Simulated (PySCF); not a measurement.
All values below come from PySCF 2.14.0 with B3LYP-D3(BJ)/def2-TZVP. Isolated molecules, 0 K electronic values unless said otherwise. B3LYP has the VWN-RPA correlation part, as in Gaussian. 

Reference species (SMILES): `C#CCC` (neutral, multiplicity 1).

```yaml
dipole_moment: 0.83 D
HOMO–LUMO gap: 8.10 eV
LUMO: 0.65 eV
HOMO: -7.44 eV
```

Changed species: `CC1C=C1`.

Predict the effect on the dipole moment, HOMO–LUMO gap, LUMO and HOMO.

the dipole moment falls by 0.47 D, to 0.36 D; the HOMO–LUMO gap falls by 1.22 eV, to 6.88 eV; the LUMO falls by 0.78 eV, to -0.13 eV; the HOMO increases by 0.43 eV, to -7.01 eV.
